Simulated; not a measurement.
Program: an electronic-structure code.

input.yaml

```yaml
crystal:
  periodic: [false, false, false]
  atoms:
    - { symbol: B, position_ang: [-0.4978, 0.4182, -0.302] }
    - { symbol: Cl, position_ang: [0.5509, -0.9544, -1.6126] }
    - { symbol: "N", position_ang: [0.164, 0.0334, 0.7853] }
    - { symbol: H, position_ang: [0.8912, -0.8598, 0.1118] }
    - { symbol: H, position_ang: [-1.303, 1.1119, -0.7457] }
    - { symbol: H, position_ang: [0.1947, 0.2507, 1.7632] }
magnetization:
  spin_polarized: true
basis:
  gaussian: { orbitals: def2-SVP }
hamiltonian:
  xc: blyp
md:
  timestep: -0.5
  n_steps: 25
  ensemble: nve
  temperature: 600.0
  initial_velocities: maxwell_boltzmann
  seed: 914052
```

Run as:

```bash
$ dft run input.yaml --threads 1 --pin off --max-ram 2048MiB --backend cpu --events-out ev --progress --plain --runs-dir out
```

What happens when this is run?

The program refused the input.

```
Error: invalid value for `md.timestep`: must be finite and > 0; got -0.5 fs
```

Timing: the BLYP/def2-SVP dynamics run behind this (6 atoms in its input) lasted 0.03 s of wall time on one thread of Intel Xeon Platinum 8259CL (Skylake/Cascade Lake). The host was shared, so the time is rough. The program was a development build.
